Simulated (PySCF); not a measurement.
**Where the electron goes**

Compound: C4H6N2.
Structure used (GFN2-xTB), in Å, numbered top down from 1:
```xyz
12
C4H6N2 angstrom
C      1.8495    0.0283    0.3661
C      0.3793    0.1287    0.1895
N     -0.4173    0.9491    0.8184
C     -1.6701    0.6996    0.3507
C     -1.6334   -0.2935   -0.5813
N     -0.3161   -0.6552   -0.6794
H      2.1631    0.7527    1.1109
H      2.3650    0.2344   -0.5719
H      2.1302   -0.9706    0.6999
H     -2.5107    1.2527    0.7180
H     -2.4004   -0.7606   -1.1635
H      0.0619   -1.3662   -1.2834
```

Computed, not measured: PySCF, TDDFT CAM-B3LYP/def2-SVPD, vertical, gas phase, core orbitals frozen in the response.

Frontier orbitals with the atoms that hold most of them (Löwdin shares over 4%, at most four atoms; ? is withheld):

| orbital | ε (eV) | atoms |
| --- | --- | --- |
| LUMO+2 | 1.96 | C5 20%, C1 19%, H11 17%, H8 9% |
| LUMO+1 | 1.83 | C2 19%, C5 18%, N6 17%, C4 11% |
| LUMO | ? | ? |
| HOMO | -7.69 | ? |
| HOMO-1 | -9.06 | N3 68%, C4 10%, C2 9%, C5 4% |
| HOMO-2 | -9.49 | N3 36%, N6 31%, C4 15%, C2 10% |
| HOMO-3 | -12.38 | C1 27%, C4 15%, N3 14%, H7 10% |

**Question.** Give the leading atoms of the LUMO.

**Answer.** H12 (bonded to N) 27%; C1 (bonded to C and 3 H) 18%; C5 (bonded to C, N and H) 14%; N6 (bonded to 2 C and H) 9%. By element: carbon 32% or more, hydrogen 27% or more, nitrogen 9% or more.

**Question.** Which atoms hold the HOMO, and with what shares?

**Answer.** C5 (bonded to C, N and H) 29%; C4 (bonded to C, N and H) 23%; C2 (bonded to C and 2 N) 18%; N3 (bonded to 2 C) 9%. By element: carbon 70% or more, nitrogen 9% or more.

**Question.** What is the LUMO energy, and the HOMO–LUMO gap?

**Answer.** ε(LUMO) = 1.16 eV; the gap is 8.85 eV (0.3254 hartree).

**Question.** How does S1 compare with the orbital gap of 8.85 eV?

**Answer.** S1 is at 5.96 eV (f = 0.0060), 2.90 eV below the gap, made of HOMO→LUMO (93%). 

**Question.** Give energy, strength and leading configuration of S1, S2, S3, S7 and S8, and follow the Löwdin shares of the leading atoms from the occupied to the empty orbital.

**Answer.** 
- S1 (5.96 eV, f 0.0060), HOMO→LUMO (93%): C5 29% → 14%, C4 23% → at most 9%, H12 at most 10% → 27%, C1 at most 10% → 18%
- S2 (6.54 eV, f 0.208), HOMO→LUMO+1 (95%): C5 29% → 18%, C4 23% → 11%, C2 18% → 19%
- S3 (6.81 eV, f 0.0014), HOMO-1→LUMO+1 (92%): N3 68% → at most 11%, C4 10% → 11%, C2 9% → 19%, C5 4% → 18%
- S7 (7.63 eV, f 0.045), HOMO-1→LUMO (91%): N3 68% → at most 9%, C4 10% → at most 9%, H12 at most 4% → 27%, C1 at most 4% → 18%
- S8 (7.63 eV, f 0.0029), HOMO-2→LUMO (88%): N3 36% → at most 9%, N6 31% → 9%, H12 at most 10% → 27%, C1 at most 10% → 18%

Löwdin shares depend on the basis, the more so with diffuse functions.

Time: 15 s. Hardware: Arm Neoverse V2, one thread, no GPU (shared host).
